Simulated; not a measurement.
**Scan of NO, quartet**

Starting geometry (PBE0/def2-TZVP stationary point for this spin):

```xyz
2

N     0.0000    0.0000    0.0000
O     0.0000    0.0000    1.4028
```

From there O2 moves along the line of the two atoms named below, all else staying in place; atoms are numbered as listed. Energies are in kcal/mol, counted from the starting geometry at the same level.

Basis 6-31G. Only valence electrons are correlated (noble-gas cores frozen). R marks a restricted (for open shells ROHF) determinant, U an unrestricted one. Active spaces: valence = (11e, 8o) chosen from the atoms' valence shells.

Unrestricted rows (U) aren't spin-pure: their determinants' ⟨S²⟩ exceeds S(S+1) by up to 1.00, so they mix in states of higher spin. Coupled cluster chose its determinant by trial CCSD, here up to 0.27 eV above the lowest Hartree–Fock solution of its kind, and MP2 stands on that determinant too. For open shells CISD and CISDTQ are restricted-active-space CI with the open shells as a complete middle space. Runs in a small pair space aren't shown, since their orbitals change along the scan. A value is left out where its run failed or describes another state than the reference as far as symmetry and spin tell, or, spin-broken singlets apart, can't be checked. The reference follows the lowest state, whose symmetry changes from Σ⁻ or Δ to Π between 1.115 and 1.265, from Π to Σ⁺ or Δ between 3.045 and 3.862, from Σ⁺ or Δ to Π between 3.862 and 4.714.

Full CI is exact within this basis and frozen core; it isn't the basis-set limit. The frozen core follows each run's orbitals, which can shift R against U totals by a few meV.

```json
{"distance N1-O2 (Å)": "1.115", "full CI": "67.3", "unpaired electrons (full CI)": "3.02", "error UMP2": "-6.1", "error CISDTQ": "0.4", "error UCCSDT(Q)": "0.0", "error UCCSDTQ": "0.0", "error NEVPT2 (valence space)": "0.6", "error MRCISD (valence space)": "0.5"}
{"distance N1-O2 (Å)": "1.265", "full CI": "22.0", "unpaired electrons (full CI)": "3.02", "error UMP2": "-1.9", "error CISDTQ": "0.0", "error UCCSDT(Q)": "0.0", "error UCCSDTQ": "0.0", "error NEVPT2 (valence space)": "-0.2", "error MRCISD (valence space)": "-0.2"}
{"distance N1-O2 (Å)": "1.403", "full CI": "0.0", "unpaired electrons (full CI)": "3.04", "error UMP2": "0.0", "error CISDTQ": "0.0", "error UCCSDT(Q)": "0.0", "error UCCSDTQ": "0.0", "error NEVPT2 (valence space)": "0.0", "error MRCISD (valence space)": "0.0"}
{"distance N1-O2 (Å)": "1.541", "full CI": "-5.7", "unpaired electrons (full CI)": "3.08", "error UMP2": "3.6", "error CISDTQ": "0.0", "error UCCSDT(Q)": "0.0", "error UCCSDTQ": "0.0", "error NEVPT2 (valence space)": "0.6", "error MRCISD (valence space)": "0.2"}
{"distance N1-O2 (Å)": "1.673", "full CI": "-4.5", "unpaired electrons (full CI)": "3.17", "error UMP2": "18.9", "error CISDTQ": "0.1", "error UCCSDT(Q)": "-0.2", "error UCCSDTQ": "0.0", "error NEVPT2 (valence space)": "1.3", "error MRCISD (valence space)": "0.3"}
{"distance N1-O2 (Å)": "1.903", "full CI": "2.1", "unpaired electrons (full CI)": "3.58", "error UMP2": "25.0", "error CISDTQ": "0.2", "error UCCSDT(Q)": "-0.3", "error UCCSDTQ": "0.0", "error NEVPT2 (valence space)": "2.6", "error MRCISD (valence space)": "0.1"}
{"distance N1-O2 (Å)": "2.262", "full CI": "7.0", "unpaired electrons (full CI)": "4.59", "error UMP2": "20.4", "error CISDTQ": "0.7", "error UCCSDT(Q)": "-0.4*", "error UCCSDTQ": "0.0*", "error NEVPT2 (valence space)": "3.2", "error MRCISD (valence space)": "-0.9"}
{"distance N1-O2 (Å)": "2.625", "full CI": "7.1", "unpaired electrons (full CI)": "4.92", "error UMP2": "20.2", "error CISDTQ": "0.7", "error UCCSDT(Q)": "-0.4*", "error UCCSDTQ": "0.0*", "error NEVPT2 (valence space)": "3.0", "error MRCISD (valence space)": "-1.4"}
{"distance N1-O2 (Å)": "3.045", "full CI": "7.0", "unpaired electrons (full CI)": "4.99", "error UMP2": "20.4", "error CISDTQ": "0.7", "error UCCSDT(Q)": "0.3*", "error UCCSDTQ": "0.0*", "error NEVPT2 (valence space)": "2.9", "error MRCISD (valence space)": "-1.6"}
{"distance N1-O2 (Å)": "3.862", "full CI": "7.1", "unpaired electrons (full CI)": "5.00", "error UMP2": "20.4", "error CISDTQ": "0.7", "error UCCSDT(Q)": "0.0*", "error UCCSDTQ": "0.0*", "error NEVPT2 (valence space)": "2.7", "error MRCISD (valence space)": "-1.6"}
{"distance N1-O2 (Å)": "4.714", "full CI": "7.2", "unpaired electrons (full CI)": "5.00", "error UMP2": "–", "error CISDTQ": "0.7", "error UCCSDT(Q)": "–", "error UCCSDTQ": "–", "error NEVPT2 (valence space)": "2.7", "error MRCISD (valence space)": "-1.6"}
```

An asterisk marks runs whose energy the program itself flagged as in doubt.

Unpaired electrons are Σ n²(2−n)² over natural occupations. Errors are those of relative energies. In total energy the starting point itself misses full CI by: UMP2 15.0, CISDTQ 0.2, UCCSDT(Q) 0.0, UCCSDTQ 0.0, NEVPT2 (valence space) 15.8, MRCISD (valence space) 3.7 kcal/mol.

Spread of the error over the points with a reference, to 4.714 Å (largest less smallest): UCCSDTQ 0.0 (10 of 11 points), UCCSDT(Q) 0.7 (10 of 11 points), CISDTQ 0.8, MRCISD (valence space) 2.2, NEVPT2 (valence space) 3.4, UMP2 31.1 (10 of 11 points) kcal/mol.

Going outwards, the relative energy of UMP2 first misses by more than 1.0 kcal/mol at 1.541 Å.

Going outwards, the relative energy of MRCISD (valence space) first misses by more than 1.0 kcal/mol at 2.625 Å.

Timing: 265 timed runs behind this (inputs of 2 atoms; 3 unconverged or failed) lasted 0.15 s to 9.2 min of wall time each (median 1.6 s), on one thread of Arm Neoverse V2. Among them: PBE0/6-31G (11 runs), 0.33 to 8.5 s each; PBE/6-31G (11 runs), 0.39 to 8.5 s each; CCSD(T)/6-31G (22 runs), 0.48 to 2.8 s each; CCSDT(Q)/6-31G (22 runs), 2.6 to 41 s each; CCSDTQ/6-31G (19 runs), 32 s to 4 min each. Launch command: `dft run in.yaml --threads 1 --pin off --events-out ev --progress --plain --max-ram 2393MiB`. Each time covers all that its run computed. The hosts were shared with other jobs. The program was a development build.
